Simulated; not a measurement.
fcc Cu was calculated with LDA (plane waves, PAW).

Numerical settings: plane-wave cutoff 520 eV, 30×30×30 k mesh, Fermi–Dirac smearing of the program's default width, no spin polarisation, scalar-relativistic PAW data made under PBE.

Computed at the level's own relaxed cell.

Hill averages of the elastic tensor: K = 189.0 GPa, G = 66.3 GPa. Volume 10.885 Å³/atom, mean atomic mass 63.546 u.

Question: Work out the density, the sound velocities of a polycrystal and the elastic Debye temperature, and Pugh's ratio at this level.

Answer: ρ = 1.66054 × 63.546/10.885 = 9.694 g/cm³. v_l = √[(K + 4G/3)/ρ] = 5.349 km/s and v_t = √(G/ρ) = 2.615 km/s. The mean follows from 3/v_m³ = 1/v_l³ + 2/v_t³: v_m = 2.937 km/s. Θ_D = (ħ/k_B) v_m (6π²/V)^(1/3) = 76.38 K Å s/km × 2.937 × 1.7588 Å⁻¹ = 395 K, counting all atoms of the cell. K/G = 2.85, to be set beside Pugh's rough bound of 1.75 between brittle and ductile metals.
